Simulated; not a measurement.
Input:

Input:
```yaml
crystal:
  periodic: [false, false, false]
  atoms:
    - {symbol: N, position_ang: [-0.00137296, 0.00074284, 0.13475849]}
    - {symbol: H, position_ang: [-0.59116864, -0.73444759, -0.31645313]}
    - {symbol: H, position_ang: [-0.33410731, 0.87934856, -0.32272996]}
    - {symbol: H, position_ang: [0.93488669, -0.15010084, -0.30412632]}
basis:
  gaussian:
    orbitals: def2-TZVPD
hamiltonian:
  xc: {name: wB97X}
total_charge: -1
magnetization: {spin_polarized: true, initial_magnetization: 1}
```

What final total energy does it print?

-56.49445 Eh (wB97X/def2-TZVPD). The basis has 64 functions. This is the doublet anion NH₃⁻. Ammonia does not bind an extra electron: only the finite basis holds it here, so the energy belongs to this basis and is not that of a bound anion.
